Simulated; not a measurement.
## CH₂S₂, SMILES S=CS: the interaction energy of a dimer with the counterpoise correction, step by step

Computed with the program's Python interface.

Interactive session:
```pycon
>>> from dataclasses import dataclass
>>> import dft as az
>>> @dataclass
... class Options:
...     basis: str = 'def2-SVPD'
...     method: str = 'mp2'
...
>>> settings = Options()
>>> FIRST = [
...     ('S', (-1.4126, 0.4319, 0.8102)),
...     ('C', (-0.3799, -0.4357, -0.0885)),
...     ('S', (1.2203, 0.1289, -0.4318)),
...     ('H', (-0.5582, -1.4102, -0.5067)),
...     ('H', (1.1303, 1.2851, 0.2169)),
... ]
>>> SECOND = [
...     ('S', (0.6008, 3.4067, -2.5691)),
...     ('C', (-1.0174, 3.4735, -2.6315)),
...     ('S', (-1.9923, 2.0552, -2.4434)),
...     ('H', (-1.6173, 4.358, -2.7504)),
...     ('H', (-0.9961, 1.1882, -2.2969)),
... ]
>>> def energy(atoms, ghosts=()):
...     molecule = az.Crystal.molecule()
...     for symbol, xyz in atoms:
...         molecule = molecule.atom(symbol, xyz)
...     calc = (
...         molecule.calculation()
...         .basis(gaussian=settings.basis)
...         .correlation(settings.method)
...     )
...     deck = calc.input()
...     if ghosts:
...         deck = deck.set(az.key.basis.gaussian.ghost_atoms, [{'symbol': s, 'position_ang': list(xyz)} for s, xyz in ghosts])
...     return az.Session.from_dict(deck).plan().execute().report['free_energy_ev']
...
>>> # monomers in their own basis and in the basis of the dimer
>>> both = energy(FIRST + SECOND)
>>> alone = energy(FIRST) + energy(SECOND)
>>> ghosted = energy(FIRST, SECOND) + energy(SECOND, FIRST)
>>> print(f'dimer {both:.6f} eV')
dimer -45400.382039 eV
>>> print(f'interaction, uncorrected   {96.485332 * (both - alone):8.3f} kJ/mol')
interaction, uncorrected    -20.411 kJ/mol
>>> print(f'interaction, counterpoise  {96.485332 * (both - ghosted):8.3f} kJ/mol')
interaction, counterpoise    -6.725 kJ/mol
>>> print(f'basis-set superposition    {96.485332 * (alone - ghosted):8.3f} kJ/mol')
basis-set superposition      13.686 kJ/mol
```

Uncorrected it is -20.411 kJ/mol, with the counterpoise correction -6.725 kJ/mol; the difference, 13.69 kJ/mol, is the superposition error.

Caveats:
- Total energies depend on the basis set; only differences at equal settings carry meaning.
- The dimer is a generated trial pose of unrelaxed monomers, not a minimum, so the figure is no binding energy, and the basis set is small.
- It ran for 44 s on 1 thread of Arm Neoverse V1, on a shared host, peak memory 0.54 GiB.
